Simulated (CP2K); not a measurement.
# C2H5N (aziridine) at APF/def2-SVP (ngrids 4)

What is the vertical singlet–triplet gap of C2H5N (aziridine) at APF/def2-SVP (ngrids 4)? 

The results are computed with CP2K 2026.2.

2 further runs of the same task are left out: 1 that didn't finish, 1 set aside as unsound or not needed. Runs told in other sessions of the task aren't counted.

**1. The structure to begin with**

C2H5N: 8 atoms, total charge 0, spin state singlet. SMILES: `C1CN1`. Geometry: relaxed at PBE0-D4/def2-TZVP.

Bond lengths: C1–C2 1.474 Å, C1–N3 1.458 Å, C2–N3 1.458 Å, C1–H4 1.085 Å, C1–H5 1.084 Å, C2–H6 1.084 Å, C2–H7 1.085 Å, N3–H8 1.013 Å. Some angles: C1–C2–N3 59.6°, C2–C1–N3 59.6°, C1–N3–C2 60.7°, C1–C2–H6 119.8°, C1–C2–H7 117.8°, N3–C2–H6 114.9°, N3–C2–H7 118.8°, C2–C1–H4 117.8°, C2–C1–H5 119.8°, N3–C1–H4 118.8°.

**2. The energy at APF/def2-SVP (ngrids 4)**

The input, calc.inp:

```
&GLOBAL
  PROJECT_NAME calc
  RUN_TYPE ENERGY
  PRINT_LEVEL MEDIUM
&END GLOBAL

&FORCE_EVAL
  METHOD QS
  &DFT
    BASIS_SET_FILE_NAME ./def2_svp.basis
    POTENTIAL_FILE_NAME POTENTIAL
    &QS
      METHOD GAPW
      EPS_DEFAULT 1.0E-10
    &END QS
    &MGRID
      CUTOFF 220
      REL_CUTOFF 60
      NGRIDS 4
    &END MGRID
    &POISSON
      PERIODIC NONE
      POISSON_SOLVER WAVELET
    &END POISSON
    &SCF
      SCF_GUESS ATOMIC
      EPS_SCF 1.0E-06
      MAX_SCF 100
      ADDED_MOS 10
      &DIAGONALIZATION
        ALGORITHM STANDARD
      &END DIAGONALIZATION
      &MIXING
        METHOD DIRECT_P_MIXING
        ALPHA 0.4
      &END MIXING
    &END SCF
    &XC
      &XC_FUNCTIONAL
        &HYB_GGA_XC_APF
        &END HYB_GGA_XC_APF
      &END XC_FUNCTIONAL
      &HF
        FRACTION 0.22945
        &SCREENING
          EPS_SCHWARZ 1.0E-09
        &END SCREENING
        &MEMORY
          MAX_MEMORY 1050
        &END MEMORY
      &END HF
    &END XC
    &PRINT
      &MOMENTS
        PERIODIC F
        REFERENCE COM
        MAX_MOMENT 1
      &END MOMENTS
      &MO ON
        ENERGIES T
        OCCUPATION_NUMBERS T
        NDIGITS 6
        &EACH
          QS_SCF 0
        &END EACH
        ADD_LAST NUMERIC
      &END MO
      &HIRSHFELD OFF
      &END HIRSHFELD
    &END PRINT
  &END DFT
  &SUBSYS
    &CELL
      ABC 9.7 9.7 9.7
      PERIODIC NONE
    &END CELL
    &COORD
      C      4.130180     5.215840     4.569365
      C      5.273950     4.884280     5.438675
      N      3.925720     4.463740     5.801845
      H      4.048240     4.696730     3.619695
      H      3.721770     6.220330     4.574535
      H      5.702810     5.646000     6.080305
      H      5.978230     4.137260     5.086535
      H      3.796140     3.479670     5.597015
    &END COORD
    &KIND C
      BASIS_SET def2-SVP
      POTENTIAL ALL
    &END KIND
    &KIND N
      BASIS_SET def2-SVP
      POTENTIAL ALL
    &END KIND
    &KIND H
      BASIS_SET def2-SVP
      POTENTIAL ALL
    &END KIND
  &END SUBSYS
&END FORCE_EVAL
```

Started as:

```sh
$ OMP_NUM_THREADS=1 cp2k.psmp -i calc.inp > calc.out 2>&1
```

What it wrote:

```text
CP2K| version string:                                       CP2K version 2026.2
[...]
 GLOBAL| Method name                                                        CP2K
[...]
 GLOBAL| Run type                                                         ENERGY
[...]
 DFT| Spin restricted Kohn-Sham (RKS) calculation                            RKS
 DFT| Multiplicity                                                             1
[...]
 DFT| Charge                                                                   0
[...]
 FUNCTIONAL| HYB_GGA_XC_APF:
[...]
 QS| Method:                                                                GAPW
[...]
 QS| Density cutoff [a.u.]:                                                110.0
[...]
 QS| Relative density cutoff [a.u.]:                                        30.0
[...]
                             - Atoms:                                          8
[...]
                             - Spherical basis functions:                     67
[...]
 Number of electrons:                                                         24
[...]
     1 P_Mix/Diag. 0.40E+00    2.7     0.46439684      -134.4341157946 -1.34E+02
[...]
    12 DIIS/Diag.  0.12E-05    1.1     0.00000073      -133.7099171013 -3.98E-12
  *** SCF run converged in    12 steps ***
[...]
  Overlap energy of the core charge distribution:               0.00000444100829
  Self energy of the core charge distribution:               -113.07743977563398
  Core Hamiltonian energy:                                    -19.31718740202906
  Hartree energy:                                              43.12457775791508
  Exchange-correlation energy:                                 -6.69327408718230
  Hartree-Fock Exchange energy:                                -4.29796160936862
[...]
                     Mulliken Population Analysis
 #  Atom  Element  Kind  Atomic population                           Net charge
       1     C        1          6.035860                             -0.035860
       2     C        1          6.035857                             -0.035857
       3     N        2          7.280768                             -0.280768
       4     H        3          0.946986                              0.053014
       5     H        3          0.939284                              0.060716
       6     H        3          0.939281                              0.060719
       7     H        3          0.946989                              0.053011
       8     H        3          0.874975                              0.125025
 # Total charge                             24.000000                 -0.000000
[...]
  Dipole moment [Debye]
    X=  0.8070002E+00 Y= -0.7116789E+00 Z= -0.1333206E+01  Total=      1.7132352
 ENERGY| Total FORCE_EVAL ( QS ) energy [hartree]           -133.709917101337339
[...]
```

It took 16 s on 1 thread of Arm Neoverse V1, shared host; peak memory 0.42 GiB.

**3. The triplet**

The input, calc.inp:

```
&GLOBAL
   PROJECT_NAME calc
   RUN_TYPE ENERGY
   PRINT_LEVEL MEDIUM
&END GLOBAL

&FORCE_EVAL
   METHOD Quickstep
   &DFT
      BASIS_SET_FILE_NAME ./def2_svp.basis
      POTENTIAL_FILE_NAME POTENTIAL
      CHARGE 0
      MULTIPLICITY 3
      UKS T
      &QS
         METHOD GAPW
         EPS_DEFAULT 1.0E-10
      &END QS
      &MGRID
         CUTOFF 220
         REL_CUTOFF 60
         NGRIDS 4
      &END MGRID
      &POISSON
         PERIODIC NONE
         POISSON_SOLVER WAVELET
      &END POISSON
      ! SCF settings
      &SCF
         SCF_GUESS ATOMIC
         EPS_SCF 1.0E-06
         MAX_SCF 60
         ADDED_MOS 3
         &DIAGONALIZATION
            ALGORITHM STANDARD
         &END DIAGONALIZATION
         &MIXING
            METHOD DIRECT_P_MIXING
            ALPHA 0.4
         &END MIXING
      &END SCF
      &XC
         &XC_FUNCTIONAL
            &HYB_GGA_XC_APF
            &END HYB_GGA_XC_APF
         &END XC_FUNCTIONAL
         ! exact exchange
         &HF
            FRACTION 0.22945
            &SCREENING
               EPS_SCHWARZ 1.0E-09
               SCREEN_ON_INITIAL_P F
            &END SCREENING
            &INTERACTION_POTENTIAL
               POTENTIAL_TYPE COULOMB
            &END INTERACTION_POTENTIAL
            &MEMORY
               MAX_MEMORY 1050
            &END MEMORY
         &END HF
      &END XC
      &PRINT
         &MOMENTS
            PERIODIC F
            REFERENCE COM
            MAX_MOMENT 1
         &END MOMENTS
         &MO ON
            ENERGIES T
            OCCUPATION_NUMBERS T
            NDIGITS 6
            &EACH
               QS_SCF 0
            &END EACH
            ADD_LAST NUMERIC
         &END MO
         &HIRSHFELD OFF
         &END HIRSHFELD
      &END PRINT
   &END DFT
   ! structure
   &SUBSYS
      ! vacuum box
      &CELL
         ABC [angstrom] 9.7 9.7 9.7
         PERIODIC NONE
      &END CELL
      &COORD
         C      4.130180     5.215840     4.569365
         C      5.273950     4.884280     5.438675
         N      3.925720     4.463740     5.801845
         H      4.048240     4.696730     3.619695
         H      3.721770     6.220330     4.574535
         H      5.702810     5.646000     6.080305
         H      5.978230     4.137260     5.086535
         H      3.796140     3.479670     5.597015
      &END COORD
      &KIND C
         BASIS_SET def2-SVP
         POTENTIAL ALL
      &END KIND
      &KIND N
         BASIS_SET def2-SVP
         POTENTIAL ALL
      &END KIND
      &KIND H
         BASIS_SET def2-SVP
         POTENTIAL ALL
      &END KIND
   &END SUBSYS
&END FORCE_EVAL
```

Started as:

```sh
$ OMP_NUM_THREADS=1 cp2k.psmp -i calc.inp > calc.out 2>&1
```

What it wrote, shortened:

```text
CP2K| version string:                                       CP2K version 2026.2
[...]
 GLOBAL| Method name                                                        CP2K
[...]
 GLOBAL| Run type                                                         ENERGY
[...]
 DFT| Spin unrestricted (spin-polarized) Kohn-Sham calculation               UKS
 DFT| Multiplicity                                                             3
[...]
 DFT| Charge                                                                   0
[...]
 FUNCTIONAL| HYB_GGA_XC_APF:
[...]
 QS| Method:                                                                GAPW
[...]
 QS| Density cutoff [a.u.]:                                                110.0
[...]
 QS| Relative density cutoff [a.u.]:                                        30.0
[...]
                             - Atoms:                                          8
[...]
                             - Spherical basis functions:                     67
[...]
 Number of electrons:                                                         13
[...]
     1 P_Mix/Diag. 0.40E+00    3.5     0.38309201      -134.4806240644 -1.34E+02
[...]
    25 DIIS/Diag.  0.56E-07    2.0     0.00000044      -133.4536440433 -2.84E-13
  *** SCF run converged in    25 steps ***
[...]
  Overlap energy of the core charge distribution:               0.00000444100829
  Self energy of the core charge distribution:               -113.07743977563398
  Core Hamiltonian energy:                                    -19.35858654115930
  Hartree energy:                                              43.30014034958664
  Exchange-correlation energy:                                 -6.60360866236599
  Hartree-Fock Exchange energy:                                -4.26954777634928
[...]
  Ideal and single determinant S**2 :                    2.000000       2.003439
[...]
                     Mulliken Population Analysis
 #  Atom  Element  Kind  Atomic population (alpha,beta) Net charge  Spin moment
       1     C        1         2.984921     2.948751     0.066327     0.036170
       2     C        1         2.984922     2.948769     0.066309     0.036153
[...]
  Dipole moment [Debye]
    X=  0.6755480E+00 Y=  0.3899055E+01 Z=  0.5984026E+00  Total=      4.0021347
 ENERGY| Total FORCE_EVAL ( QS ) energy [hartree]           -133.453644043321503
[...]
```

Wall time 52 s (1 thread of Arm Neoverse V1, shared host); peak memory 0.5 GiB.

**4. What came out**

At APF/def2-SVP (ngrids 4):

```
                                        quantity          value
                           singlet: total energy  -133.70992 Eh
                          singlet: dipole moment         1.71 D
                            singlet: HOMO energy       -6.89 eV
                            singlet: LUMO energy        1.76 eV
                          singlet: HOMO–LUMO gap        8.65 eV
                           triplet: total energy  -133.45364 Eh
                          triplet: dipole moment         4.00 D
     triplet: HOMO energy (highest over α and β)       -0.64 eV
                                   triplet: ⟨S²⟩          2.003
vertical energy of the triplet above the singlet       6.974 eV
```

**Reading.** At this shape the triplet lies 6.97 eV (161 kcal/mol) above the singlet.
